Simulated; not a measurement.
System: rock-salt YN. Method: BLYP (plane waves, PAW).

Run with plane-wave cutoff 520 eV, 12×12×12 k mesh, Fermi–Dirac smearing 0.01 eV, scalar-relativistic PAW data made under PBE.

Cell (relaxed at this level):

```xyz
2
Lattice="0.0000 2.4773 2.4773 2.4773 0.0000 2.4773 2.4773 2.4773 0.0000" Properties=species:S:1:pos:R:3 pbc="T T T"
Y      0.0000     0.0000     0.0000
N      2.4773     2.4773     2.4773
```

### Question
Give the computed direct gap at Γ, pressure derivative B′ of the bulk modulus, band gap and smallest direct gap on the k points sampled.

### Answer

direct gap at Γ: 3.08 eV
pressure derivative B′ of the bulk modulus: 4.2
band gap: 0.40 eV
smallest direct gap on the k points sampled: 0.80 eV

Spin–orbit coupling is not included.

The computed numbers hold no vibrational or temperature effects.

The program is an electronic-structure code.
